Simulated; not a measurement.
Strength of the C–C bond: C3H5NO → C2H5O + CN

Species: C3H5NO (methoxyacetonitrile) `COCC#N`, singlet; C2H5O (methoxymethyl) `[CH2]OC`, doublet; CN, doublet. 

Shapes, held fixed at every level: PBE0-D4/def2-TZVP. Flexible molecules stand in one conformer, not always the lowest. Programs: an electronic-structure code. Electronic energies: no zero-point or thermal term.

(1) Estimate ΔE of this reaction.

Answers

(1) B2PLYP/def2-TZVPP gives ΔE = +485.5 kJ/mol; the levels span +388.0 to +512.8. The median of the levels is +484.9. Hartree–Fock misses the correlation of the pair that is broken and comes out low. No measured value is set beside it here. Spin contamination: CN (⟨S²⟩ up to 1.11). Open shells run unrestricted unless RO is named. Core time is wall time times threads, on shared x86 and Arm servers, and rough.

| level | kind | ΔE (kJ/mol) | core time (sum over the molecules) |
| --- | --- | --- | --- |
| HF/def2-TZVPP | Hartree–Fock | +388.0 | – |
| PBE-D4/def2-TZVPP | GGA | +482.7 | 15 s |
| r2SCAN-D4/def2-TZVPP | meta-GGA | +470.9 | 28 s |
| B3LYP-D4/def2-TZVPP | global hybrid | +484.3 | 19 s |
| PBE0-D4/def2-TZVPP | global hybrid | +498.4 | 14 s |
| wB97M-V/def2-TZVPP | range-separated hybrid | +512.8 | 59 s |
| wB97X-V/def2-TZVPP | range-separated hybrid | +509.9 | 45 s |
| B2PLYP/def2-TZVPP | double hybrid | +485.5 | 25 s |

Time and hardware: 27 timed runs behind this (inputs of 2 to 10 atoms) needed 0.75 s to 2.7 min of wall time each (median 4.9 s), on 1 to 2 threads of Intel Xeon 6975P-C (Granite Rapids), where recorded. Some hosts were shared, so the times are rough. The program was a development build.
